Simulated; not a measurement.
# C₄H₁₀O: geometry at several levels, part 2 of 3

Wanted for C₄H₁₀O: geometry at several levels.

Gaussian bases.

**4. Relaxation, HF/6-31G***

Input file input.yaml:

```yaml
crystal:
  periodic: [false, false, false]
  atoms:
    - { symbol: C, position_ang: [2.30330002, 0.09744378, -0.48226847] }
    - { symbol: C, position_ang: [0.80594717, 0.32150655, -0.61042987] }
    - { symbol: O, position_ang: [0.18861009, -0.05998202, 0.60454956] }
    - { symbol: C, position_ang: [-1.18720646, 0.25758971, 0.69638882] }
    - { symbol: C, position_ang: [-2.09605096, -0.61632259, -0.16920624] }
    - { symbol: H, position_ang: [2.5197681, -0.97018208, -0.27647379] }
    - { symbol: H, position_ang: [2.71556775, 0.69669825, 0.35428274] }
    - { symbol: H, position_ang: [2.82557622, 0.38678477, -1.4161897] }
    - { symbol: H, position_ang: [0.58814158, 1.39846054, -0.83311063] }
    - { symbol: H, position_ang: [0.40537917, -0.26465451, -1.47504457] }
    - { symbol: H, position_ang: [-1.45151525, 0.12497432, 1.76704884] }
    - { symbol: H, position_ang: [-1.35271246, 1.33847727, 0.4513254] }
    - { symbol: H, position_ang: [-3.16194348, -0.39150545, 0.04097059] }
    - { symbol: H, position_ang: [-1.93072098, -0.45144962, -1.25344647] }
    - { symbol: H, position_ang: [-1.91880052, -1.68983892, 0.04647379] }
basis:
  gaussian: { orbitals: "6-31G*" }
hamiltonian:
  xc: hf
relax:
  f_tol: 0.004
  max_steps: 150
```

Started as:

```bash
> dft run input.yaml --threads 4 --pin off --max-ram 10240MiB --backend cpu --events-out ev --progress --plain --runs-dir out
```

Output:

```text
Warning: RAYON_NUM_THREADS=4 ignored (pool sized by the plan → 4); use --threads N
The last accepted step is kept in <dir> (removed where the run ends without a failure and the disk answers)
Engine: dft, x86_64-unknown-linux-gnu
Functional definition: HF
  exchange = exact_x
  correlation = 0
1141 factors; integrals over basis functions are off by at most 4.2e-4 eV
mean field evaluation 1: about -6313.9980 eV, gradient 3.2e1 eV
mean field evaluation 2: about -6314.0886 eV, gradient 3.2e1 eV
mean field evaluation 4: about -6316.7211 eV, gradient 4.5e0 eV
mean field evaluation 8: about -6316.7659 eV, gradient 7.3e-5 eV
mean field -6316.76590608 eV, -232.1368653907 hartree, gradient 1.0e-5 eV, S^2 0.000000; 0 other end points of the search recorded, 0 dependent functions left out
the calculation of the forces begins
reference -6316.76590608 eV, -232.1368653907 hartree; 21, 21 occupied and 74, 74 virtual orbitals, 1141 factors
relax step   1: F+E_penalty+E_count = -6316.76590608 eV  Δ(F+E_penalty+E_count) = +0.000e0 eV  max|allowed force component| = 9.945e-1 eV/Å  Δτ_max = 0.0000 Å  (32 SCF iters, accepted)
these checks for a lower state are left out or cut short: starts, cluster_reference, orbital_swaps, neighbouring_geometries, increment
1141 factors; integrals over basis functions are off by at most 3.9e-4 eV
mean field evaluation 16: about -6316.9023 eV, gradient 7.0e-4 eV
mean field -6316.90231730 eV, -232.1418784106 hartree, gradient 1.9e-5 eV, S^2 0.000000; 0 other end points of the search recorded, 0 dependent functions left out
the calculation of the forces begins
reference -6316.90231730 eV, -232.1418784106 hartree; 21, 21 occupied and 74, 74 virtual orbitals, 1141 factors
relax step   2: F+E_penalty+E_count = -6316.90231730 eV  Δ(F+E_penalty+E_count) = -1.364e-1 eV  max|allowed force component| = 2.562e-1 eV/Å  Δτ_max = 0.0350 Å  (31 SCF iters, accepted)
these checks for a lower state are left out or cut short: starts, cluster_reference, orbital_swaps, neighbouring_geometries, increment
1141 factors; integrals over basis functions are off by at most 3.8e-4 eV
mean field -6316.91059137 eV, -232.1421824771 hartree, gradient 1.8e-5 eV, S^2 0.000000; 0 other end points of the search recorded, 0 dependent functions left out
the calculation of the forces begins
reference -6316.91059137 eV, -232.1421824771 hartree; 21, 21 occupied and 74, 74 virtual orbitals, 1141 factors
relax step   3: F+E_penalty+E_count = -6316.91059137 eV  Δ(F+E_penalty+E_count) = -8.274e-3 eV  max|allowed force component| = 4.589e-2 eV/Å  Δτ_max = 0.0172 Å  (31 SCF iters, accepted)
these checks for a lower state are left out or cut short: starts, cluster_reference, orbital_swaps, neighbouring_geometries, increment
1141 factors; integrals over basis functions are off by at most 3.8e-4 eV
mean field -6316.91092935 eV, -232.1421948978 hartree, gradient 2.2e-5 eV, S^2 0.000000; 0 other end points of the search recorded, 0 dependent functions left out
the calculation of the forces begins
reference -6316.91092935 eV, -232.1421948978 hartree; 21, 21 occupied and 74, 74 virtual orbitals, 1141 factors
relax step   4: F+E_penalty+E_count = -6316.91092935 eV  Δ(F+E_penalty+E_count) = -3.380e-4 eV  max|allowed force component| = 2.043e-2 eV/Å  Δτ_max = 0.0102 Å  (24 SCF iters, accepted)
these checks for a lower state are left out or cut short: starts, cluster_reference, orbital_swaps, neighbouring_geometries, increment
1141 factors; integrals over basis functions are off by at most 3.9e-4 eV
mean field evaluation 32: about -6316.8110 eV, gradient 7.7e-1 eV
mean field -6316.91115001 eV, -232.1422030065 hartree, gradient 1.4e-5 eV, S^2 0.000000; 0 other end points of the search recorded, 0 dependent functions left out
the calculation of the forces begins
reference -6316.91115001 eV, -232.1422030065 hartree; 21, 21 occupied and 74, 74 virtual orbitals, 1141 factors
relax step   5: F+E_penalty+E_count = -6316.91115001 eV  Δ(F+E_penalty+E_count) = -2.207e-4 eV  max|allowed force component| = 9.158e-3 eV/Å  Δτ_max = 0.0160 Å  (24 SCF iters, accepted)
these checks for a lower state are left out or cut short: starts, cluster_reference, orbital_swaps, neighbouring_geometries, increment
1141 factors; integrals over basis functions are off by at most 3.9e-4 eV
mean field -6316.91144280 eV, -232.1422137666 hartree, gradient 1.8e-5 eV, S^2 0.000000; 0 other end points of the search recorded, 0 dependent functions left out
the calculation of the forces begins
reference -6316.91144280 eV, -232.1422137666 hartree; 21, 21 occupied and 74, 74 virtual orbitals, 1141 factors
relax step   6: F+E_penalty+E_count = -6316.91144280 eV  Δ(F+E_penalty+E_count) = -2.928e-4 eV  max|allowed force component| = 3.535e-2 eV/Å  Δτ_max = 0.0374 Å  (31 SCF iters, accepted)
these checks for a lower state are left out or cut short: starts, cluster_reference, orbital_swaps, neighbouring_geometries, increment
1141 factors; integrals over basis functions are off by at most 3.9e-4 eV
mean field -6316.91162823 eV, -232.1422205811 hartree, gradient 1.8e-5 eV, S^2 0.000000; 0 other end points of the search recorded, 0 dependent functions left out
the calculation of the forces begins
reference -6316.91162823 eV, -232.1422205811 hartree; 21, 21 occupied and 74, 74 virtual orbitals, 1141 factors
relax step   7: F+E_penalty+E_count = -6316.91162823 eV  Δ(F+E_penalty+E_count) = -1.854e-4 eV  max|allowed force component| = 2.939e-2 eV/Å  Δτ_max = 0.0244 Å  (31 SCF iters, accepted)
these checks for a lower state are left out or cut short: starts, cluster_reference, orbital_swaps, neighbouring_geometries, increment
1141 factors; integrals over basis functions are off by at most 4.0e-4 eV
mean field -6316.91182744 eV, -232.1422279017 hartree, gradient 1.8e-5 eV, S^2 0.000000; 0 other end points of the search recorded, 0 dependent functions left out
the calculation of the forces begins
reference -6316.91182744 eV, -232.1422279017 hartree; 21, 21 occupied and 74, 74 virtual orbitals, 1141 factors
relax step   8: F+E_penalty+E_count = -6316.91182744 eV  Δ(F+E_penalty+E_count) = -1.992e-4 eV  max|allowed force component| = 1.894e-2 eV/Å  Δτ_max = 0.0336 Å  (31 SCF iters, accepted)
these checks for a lower state are left out or cut short: starts, cluster_reference, orbital_swaps, neighbouring_geometries, increment
1141 factors; integrals over basis functions are off by at most 4.0e-4 eV
mean field evaluation 64: about -6316.9119 eV, gradient 1.9e-5 eV
mean field -6316.91187960 eV, -232.1422298186 hartree, gradient 1.8e-5 eV, S^2 0.000000; 0 other end points of the search recorded, 0 dependent functions left out
the calculation of the forces begins
reference -6316.91187960 eV, -232.1422298186 hartree; 21, 21 occupied and 74, 74 virtual orbitals, 1141 factors
relax step   9: F+E_penalty+E_count = -6316.91187960 eV  Δ(F+E_penalty+E_count) = -5.216e-5 eV  max|allowed force component| = 1.538e-2 eV/Å  Δτ_max = 0.0170 Å  (31 SCF iters, accepted)
these checks for a lower state are left out or cut short: starts, cluster_reference, orbital_swaps, neighbouring_geometries, increment
1141 factors; integrals over basis functions are off by at most 4.0e-4 eV
mean field -6316.91189479 eV, -232.1422303767 hartree, gradient 2.7e-5 eV, S^2 0.000000; 0 other end points of the search recorded, 0 dependent functions left out
the calculation of the forces begins
reference -6316.91189479 eV, -232.1422303767 hartree; 21, 21 occupied and 74, 74 virtual orbitals, 1141 factors
relax step  10: F+E_penalty+E_count = -6316.91189479 eV  Δ(F+E_penalty+E_count) = -1.519e-5 eV  max|allowed force component| = 7.283e-3 eV/Å  Δτ_max = 0.0075 Å  (23 SCF iters, accepted)
these checks for a lower state are left out or cut short: starts, cluster_reference, orbital_swaps, neighbouring_geometries, increment
1141 factors; integrals over basis functions are off by at most 4.0e-4 eV
mean field -6316.91189787 eV, -232.1422304900 hartree, gradient 1.8e-5 eV, S^2 0.000000; 0 other end points of the search recorded, 0 dependent functions left out
the calculation of the forces begins
reference -6316.91189787 eV, -232.1422304900 hartree; 21, 21 occupied and 74, 74 virtual orbitals, 1141 factors
relax step  11: F+E_penalty+E_count = -6316.91189787 eV  Δ(F+E_penalty+E_count) = -3.081e-6 eV  max|allowed force component| = 3.533e-3 eV/Å  Δτ_max = 0.0025 Å  (23 SCF iters, accepted)
1141 factors; integrals over basis functions are off by at most 4.0e-4 eV
mean field -6316.91189787 eV, -232.1422304900 hartree, gradient 1.8e-5 eV, S^2 0.000000; 1 other end points of the search recorded, 0 dependent functions left out
the calculation of the forces begins
reference -6316.91189787 eV, -232.1422304900 hartree; 21, 21 occupied and 74, 74 virtual orbitals, 1141 factors
Total energy: -6316.91189787 eV, -232.1422304900 hartree
Atom 0 at     2.285958     0.068105    -0.483345 Å, force     0.000133     0.000492     0.000416 eV/Å
Atom 1 at     0.811392     0.399378    -0.608293 Å, force     0.000349    -0.000429    -0.000858 eV/Å
Atom 2 at     0.165757    -0.030152     0.554917 Å, force    -0.000258     0.000520    -0.000681 eV/Å
Atom 3 at    -1.195657     0.276696     0.655470 Å, force    -0.000558    -0.002137     0.003533 eV/Å
Atom 4 at    -2.085925    -0.666975    -0.143397 Å, force     0.000320     0.001731    -0.001966 eV/Å
Atom 5 at     2.424081    -1.000773    -0.365506 Å, force    -0.000373     0.000328    -0.000081 eV/Å
Atom 6 at     2.712024     0.563071     0.381959 Å, force     0.000088    -0.000038    -0.000084 eV/Å
Atom 7 at     2.825634     0.390708    -1.368516 Å, force     0.000184     0.000026    -0.000128 eV/Å
Atom 8 at     0.673366     1.472885    -0.734752 Å, force     0.000304    -0.000393     0.000289 eV/Å
Atom 9 at     0.393538    -0.086487    -1.487270 Å, force    -0.000265    -0.000083    -0.000107 eV/Å
Atom 10 at    -1.439202     0.200655     1.708025 Å, force     0.000131     0.000865     0.000781 eV/Å
Atom 11 at    -1.370581     1.308790     0.354417 Å, force    -0.000158    -0.001172    -0.000921 eV/Å
Atom 12 at    -3.131873    -0.440540     0.042231 Å, force    -0.000072     0.000062     0.000083 eV/Å
Atom 13 at    -1.914489    -0.582780    -1.211165 Å, force    -0.000260    -0.000609    -0.000870 eV/Å
Atom 14 at    -1.900684    -1.694580     0.150094 Å, force     0.000434     0.000837     0.000593 eV/Å
Dipole moment:    -0.139494     0.128581    -0.201562 e Å
```

It took 18 s on 4 threads of Intel Xeon Platinum 8259CL at 2.50GHz (Skylake/Cascade Lake), shared host; peak memory 0.2 GiB.

Relaxation path:

| step | energy from step 1 (eV) | largest force component (eV/Å) |
| --- | --- | --- |
| 1 | 0.0000 | 0.9945 |
| 2 | -0.1364 | 0.2562 |
| 3 | -0.1447 | 0.0459 |
| 4 | -0.1450 | 0.0204 |
| 5 | -0.1452 | 0.0092 |
| 6 | -0.1455 | 0.0353 |
| 7 | -0.1457 | 0.0294 |
| 8 | -0.1459 | 0.0189 |
| 9 | -0.1460 | 0.0154 |
| 10 | -0.1460 | 0.0073 |
| 11 | -0.1460 | 0.0035 |

Step 1 is the start.

Before: Bond lengths: C1–C2 1.519 Å, C2–O3 1.415 Å, O3–C4 1.415 Å, C4–C5 1.529 Å, C1–H6 1.109 Å, C1–H7 1.109 Å, C1–H8 1.108 Å, C2–H9 1.121 Å, C2–H10 1.119 Å, C4–H11 1.111 Å, C4–H12 1.121 Å, C5–H13 1.109 Å, C5–H14 1.109 Å, C5–H15 1.109 Å. Angles (14 of 25 angles, heavy atoms first): C1–C2–O3 108.5°, C2–O3–C4 114.8°, O3–C4–C5 114.4°, C1–C2–H9 110.5°, C1–C2–H10 109.9°, O3–C2–H9 110.2°, O3–C2–H10 111.5°, C2–C1–H6 110.5°, C2–C1–H7 110.5°, C2–C1–H8 110.8°, O3–C4–H11 105.5°, O3–C4–H12 110.2°, C5–C4–H11 109.6°, C5–C4–H12 109.9°.

After: Bond lengths: C1–C2 1.516 Å, C2–O3 1.398 Å, O3–C4 1.399 Å, C4–C5 1.524 Å, C1–H6 1.084 Å, C1–H7 1.084 Å, C1–H8 1.086 Å, C2–H9 1.090 Å, C2–H10 1.088 Å, C4–H11 1.083 Å, C4–H12 1.089 Å, C5–H13 1.086 Å, C5–H14 1.085 Å, C5–H15 1.085 Å. Angles (14 of 25 angles, heavy atoms first): C1–C2–O3 108.3°, C2–O3–C4 116.2°, O3–C4–C5 113.3°, C1–C2–H9 110.4°, C1–C2–H10 110.0°, O3–C2–H9 109.9°, O3–C2–H10 111.0°, C2–C1–H6 110.4°, C2–C1–H7 110.4°, C2–C1–H8 110.6°, O3–C4–H11 105.9°, O3–C4–H12 110.1°, C5–C4–H11 109.6°, C5–C4–H12 110.4°.

**5. Relaxation, LDA/def2-SVP**

input.yaml: that of step 4 with these lines changed.

```diff
@@ -19,5 +19,5 @@
 basis:
-  gaussian: { orbitals: "6-31G*" }
+  gaussian: { orbitals: def2-SVP }
 hamiltonian:
-  xc: hf
+  xc: lda
 relax:
```

Started as:

```bash
> dft run input.yaml --threads 4 --pin off --max-ram 10240MiB --backend cpu --events-out ev --progress --plain --runs-dir out
```

Output:

```text
Warning: RAYON_NUM_THREADS=4 ignored (pool sized by the plan → 4); use --threads N
[... 2 set-up lines as earlier in the session ...]
Functional definition: SPW92
  exchange = slater_x
  correlation = pw_c
1355 factors; their error is unknown
mean field evaluation 1: about -6283.6693 eV, gradient 7.4e1 eV
mean field evaluation 2: about -6264.9528 eV, gradient 1.1e2 eV
mean field evaluation 4: about -6297.3447 eV, gradient 9.6e0 eV
mean field evaluation 8: about -6297.5093 eV, gradient 1.4e-1 eV
mean field evaluation 16: about -6297.4482 eV, gradient 2.0e-4 eV
mean field -6297.44819290 eV, -231.4269525255 hartree, gradient 3.3e-5 eV, S^2 0.000000; 0 other end points of the search recorded, 0 dependent functions left out
the calculation of the forces begins
reference -6297.44822540 eV, -231.4269537198 hartree; 21, 21 occupied and 99, 99 virtual orbitals, 1355 factors
relax step   1: F+E_penalty+E_count = -6297.44819290 eV  Δ(F+E_penalty+E_count) = +0.000e0 eV  max|allowed force component| = 6.979e-1 eV/Å  Δτ_max = 0.0000 Å  (28 SCF iters, accepted)
these checks for a lower state are left out or cut short: starts, cluster_reference, orbital_swaps, neighbouring_geometries, increment
1355 factors; their error is unknown
mean field -6297.47501024 eV, -231.4279380443 hartree, gradient 1.1e-5 eV, S^2 0.000000; 0 other end points of the search recorded, 0 dependent functions left out
the calculation of the forces begins
reference -6297.47504247 eV, -231.4279392290 hartree; 21, 21 occupied and 99, 99 virtual orbitals, 1355 factors
relax step   2: F+E_penalty+E_count = -6297.47501024 eV  Δ(F+E_penalty+E_count) = -2.682e-2 eV  max|allowed force component| = 4.031e-1 eV/Å  Δτ_max = 0.0627 Å  (29 SCF iters, accepted)
these checks for a lower state are left out or cut short: starts, cluster_reference, orbital_swaps, neighbouring_geometries, increment
1355 factors; their error is unknown
mean field evaluation 32: about -6297.4805 eV, gradient 9.9e-6 eV
mean field -6297.48048224 eV, -231.4281391369 hartree, gradient 9.9e-6 eV, S^2 0.000000; 0 other end points of the search recorded, 0 dependent functions left out
the calculation of the forces begins
reference -6297.48051438 eV, -231.4281403177 hartree; 21, 21 occupied and 99, 99 virtual orbitals, 1355 factors
relax step   3: F+E_penalty+E_count = -6297.48048224 eV  Δ(F+E_penalty+E_count) = -5.472e-3 eV  max|allowed force component| = 4.892e-2 eV/Å  Δτ_max = 0.0268 Å  (29 SCF iters, accepted)
these checks for a lower state are left out or cut short: starts, cluster_reference, orbital_swaps, neighbouring_geometries, increment
1355 factors; their error is unknown
mean field -6297.48072710 eV, -231.4281481352 hartree, gradient 7.6e-6 eV, S^2 0.000000; 0 other end points of the search recorded, 0 dependent functions left out
the calculation of the forces begins
reference -6297.48075924 eV, -231.4281493163 hartree; 21, 21 occupied and 99, 99 virtual orbitals, 1355 factors
relax step   4: F+E_penalty+E_count = -6297.48072710 eV  Δ(F+E_penalty+E_count) = -2.449e-4 eV  max|allowed force component| = 1.303e-2 eV/Å  Δτ_max = 0.0038 Å  (23 SCF iters, accepted)
these checks for a lower state are left out or cut short: starts, cluster_reference, orbital_swaps, neighbouring_geometries, increment
1355 factors; their error is unknown
mean field -6297.48076836 eV, -231.4281496516 hartree, gradient 2.0e-5 eV, S^2 0.000000; 0 other end points of the search recorded, 0 dependent functions left out
the calculation of the forces begins
reference -6297.48080051 eV, -231.4281508329 hartree; 21, 21 occupied and 99, 99 virtual orbitals, 1355 factors
relax step   5: F+E_penalty+E_count = -6297.48076836 eV  Δ(F+E_penalty+E_count) = -4.126e-5 eV  max|allowed force component| = 3.219e-3 eV/Å  Δτ_max = 0.0035 Å  (22 SCF iters, accepted)
1355 factors; their error is unknown
mean field evaluation 64: about -6297.4808 eV, gradient 3.1e-4 eV
mean field -6297.48076836 eV, -231.4281496516 hartree, gradient 2.0e-5 eV, S^2 0.000000; 1 other end points of the search recorded, 0 dependent functions left out
the calculation of the forces begins
reference -6297.48080051 eV, -231.4281508329 hartree; 21, 21 occupied and 99, 99 virtual orbitals, 1355 factors
Total energy: -6297.48080051 eV, -231.4281508329 hartree
Atom 0 at     2.263639     0.091640    -0.488061 Å, force     0.002280    -0.001544     0.001037 eV/Å
Atom 1 at     0.783022     0.318081    -0.588273 Å, force    -0.002118     0.002650    -0.003091 eV/Å
Atom 2 at     0.187932    -0.048358     0.615588 Å, force    -0.001135     0.000293     0.001456 eV/Å
Atom 3 at    -1.169301     0.255470     0.699754 Å, force    -0.001921     0.003219     0.000314 eV/Å
Atom 4 at    -2.047469    -0.608130    -0.174965 Å, force     0.000682    -0.003061    -0.001264 eV/Å
Atom 5 at     2.476275    -0.978070    -0.278809 Å, force    -0.000631     0.000135    -0.000306 eV/Å
Atom 6 at     2.692212     0.690797     0.342854 Å, force    -0.000377     0.000113    -0.000349 eV/Å
Atom 7 at     2.776680     0.373371    -1.430807 Å, force    -0.000300     0.000151    -0.000179 eV/Å
Atom 8 at     0.560467     1.398588    -0.813216 Å, force     0.001331    -0.001064     0.000972 eV/Å
Atom 9 at     0.362693    -0.265423    -1.450827 Å, force    -0.000274     0.000194     0.000981 eV/Å
Atom 10 at    -1.452295     0.123997     1.768340 Å, force     0.001744    -0.000682     0.000024 eV/Å
Atom 11 at    -1.336426     1.340169     0.452165 Å, force     0.000046    -0.001350    -0.000035 eV/Å
Atom 12 at    -3.120841    -0.379009    -0.005312 Å, force     0.000612     0.000844     0.000273 eV/Å
Atom 13 at    -1.842660    -0.452200    -1.256258 Å, force     0.000680     0.000073     0.000059 eV/Å
Atom 14 at    -1.880589    -1.682924     0.052698 Å, force    -0.000617     0.000028     0.000109 eV/Å
Dipole moment:    -0.119245     0.070939    -0.164799 e Å
```

It took 7.7 s on 4 threads of Intel Xeon Platinum 8259CL at 2.50GHz (Skylake/Cascade Lake), shared host; peak memory 0.17 GiB.

Relaxation path:

| step | E - E(step 1) (eV) | largest force component (eV/Å) |
| --- | --- | --- |
| 1 | 0.0000 | 0.6979 |
| 2 | -0.0268 | 0.4031 |
| 3 | -0.0323 | 0.0489 |
| 4 | -0.0325 | 0.0130 |
| 5 | -0.0326 | 0.0032 |

Step 1 is the start.

Before: Bond lengths: C1–C2 1.519 Å, C2–O3 1.415 Å, O3–C4 1.415 Å, C4–C5 1.529 Å, C1–H6 1.109 Å, C1–H7 1.109 Å, C1–H8 1.108 Å, C2–H9 1.121 Å, C2–H10 1.119 Å, C4–H11 1.111 Å, C4–H12 1.121 Å, C5–H13 1.109 Å, C5–H14 1.109 Å, C5–H15 1.109 Å. Angles (14 of 25 angles, heavy atoms first): C1–C2–O3 108.5°, C2–O3–C4 114.8°, O3–C4–C5 114.4°, C1–C2–H9 110.5°, C1–C2–H10 109.9°, O3–C2–H9 110.2°, O3–C2–H10 111.5°, C2–C1–H6 110.5°, C2–C1–H7 110.5°, C2–C1–H8 110.8°, O3–C4–H11 105.5°, O3–C4–H12 110.2°, C5–C4–H11 109.6°, C5–C4–H12 109.9°.

After: Bond lengths: C1–C2 1.501 Å, C2–O3 1.392 Å, O3–C4 1.393 Å, C4–C5 1.511 Å, C1–H6 1.111 Å, C1–H7 1.110 Å, C1–H8 1.110 Å, C2–H9 1.126 Å, C2–H10 1.123 Å, C4–H11 1.113 Å, C4–H12 1.125 Å, C5–H13 1.111 Å, C5–H14 1.112 Å, C5–H15 1.111 Å. Angles (14 of 25 angles, heavy atoms first): C1–C2–O3 108.9°, C2–O3–C4 114.3°, O3–C4–C5 114.0°, C1–C2–H9 110.7°, C1–C2–H10 110.0°, O3–C2–H9 109.9°, O3–C2–H10 111.6°, C2–C1–H6 110.3°, C2–C1–H7 110.4°, C2–C1–H8 111.2°, O3–C4–H11 106.3°, O3–C4–H12 110.0°, C5–C4–H11 109.9°, C5–C4–H12 109.7°.

(Part 2 of 3 ends here.)
